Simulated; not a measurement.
The pair A = C2H2 (SMILES C#C) (first 4 atoms), B = C2H2 (SMILES C#C); geometry from B3LYP-D3(BJ)/def2-TZVP.
(charge 0, multiplicity 1):
```xyz
8

C      0.02740    -0.06385    -1.16162
C     -0.01756     0.00860     0.03286
H      0.06688    -0.12775    -2.22157
H     -0.05589     0.07137     1.09554
C     -0.35763     0.50947     3.80433
C      0.34637    -0.45512     3.72008
H     -0.98218     1.36616     3.88301
H      0.97101    -1.31212     3.64507
```

Frozen-core correlation. MP2 and its Hartree–Fock in aug-cc-pVQZ, aug-cc-pVTZ are density fitted.

Codes used: the program. Values without a source in brackets are computed.

The counterpoise-corrected interaction energy is E(AB) − E(A in the pair's basis) − E(B in the pair's basis). Total energies (hartree):

```tsv
level	AB	A in the pair's basis	B in the pair's basis
HF/aug-cc-pVTZ	-153.7019509	-76.8506272	-76.8506639
MP2/aug-cc-pVTZ	-154.3301718	-77.1638352	-77.1638991
HF/aug-cc-pVQZ	-153.7106776	-76.8549788	-76.8550350
MP2/aug-cc-pVQZ	-154.3734280	-77.1854206	-77.1854831
MP2/aug-cc-pVDZ	-154.1849602	-77.0912633	-77.0916434
CCSD(T)/aug-cc-pVDZ	-154.2415875	-77.1196545	-77.1200989
```

### Question
Work out the counterpoise-corrected interaction energy at the basis-set limit: extrapolate the MP2 correlation part as X⁻³, take Hartree–Fock from the larger set, and add the CCSD(T) − MP2 difference of aug-cc-pVDZ.

### Answer

1. Differences (1 hartree = 627.509 kcal/mol): HF/aug-cc-pVTZ -0.414; MP2/aug-cc-pVTZ -1.530; HF/aug-cc-pVQZ -0.417; MP2/aug-cc-pVQZ -1.584; MP2/aug-cc-pVDZ -1.289; CCSD(T)/aug-cc-pVDZ -1.151.
2. Correlation parts, MP2 less HF: -1.116 in aug-cc-pVTZ (X = 3), -1.167 in aug-cc-pVQZ (X = 4).
3. Limit (4³·(-1.167) − 3³·(-1.116))/(4³ − 3³) = -1.205; with HF/aug-cc-pVQZ it gives -1.622.
4. CCSD(T) less MP2 in aug-cc-pVDZ: 0.138.
Result: -1.48 kcal/mol, against -1.53 at MP2/aug-cc-pVTZ. It is an estimate of this method's limit, not of the exact value.
